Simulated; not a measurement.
Elastic constant C11 (GPa) of 34 elemental solids other than molecular ones, computed with PBE (plane waves, PAW) and with r²SCAN (plane waves, PAW). The set holds measured phases with no doubt noted on the run or the magnetic state but for the caveats below. 7 more of the class have both values but aren't in it, for one of these reasons: built or high-temperature cells, doubts on the run or the magnetic state, unlike cells, values of zero, layered or molecular crystals. Solids without a value at one level (not run, failed, or a magnetic order lost), or held back for tests, aren't counted.

Every twentieth of the way through the set, in order of the shift (worked out from unrounded values):

```csv
solid,PBE,r²SCAN,shift (%)
double-hcp La,49.6,42.7,-13.8
bcc K,3.97,3.88,-2.2
hcp Sc,101,99.6,-1.1
hcp Y,77.0,76.9,-0.1
bcc Cs,2.18,2.19,+0.3
bcc Na,8.83,8.89,+0.7
hcp Be,321,338,+5.1
hcp Re,608,643,+5.7
diamond,1051,1112,+5.8
fcc Pd,199,213,+6.8
hcp Zr,143,153,+6.9
hcp Os,731,784,+7.3
fcc Pt,306,329,+7.7
fcc Ir,584,633,+8.4
bcc Ba,11.9,12.9,+8.9
diamond-structure Si,153,168,+9.8
fcc Ag,111,124,+11.7
hcp Mg,64.3,72.2,+12.4
hcp Tl,29.2,33.4,+14.3
hcp Zn,177,222,+26
hcp Cd,83.9,128,+53
```

The shift from PBE to r²SCAN has a median of +7.0 %, and eight in ten lie between -0.9 % and +14.2 %; r²SCAN is the larger in 28 of 34. Each level is at its own cell, so the shift holds the change of volume too.

The program's runs of these crystals have no spin polarisation. A magnetic state wasn't tried for fcc Pd, hcp Sc, fcc Pt, hcp Ti, hcp Y, fcc Rh with meta-GGA or hybrid levels, which favour moments.

Spin–orbit coupling is left out, also for the solids with elements from indium on (body-centred tetragonal In, fcc Pt, hcp Os, bcc Ba, double-hcp La, hcp Tl, fcc Ir, hcp Re, bcc Cs, fcc Pb and 1 more); its size isn't shown.

Each level is taken at its own relaxed cell. The program's density-functional and Hartree–Fock values are scalar-relativistic unless marked +SOC, with PAW data made under PBE.
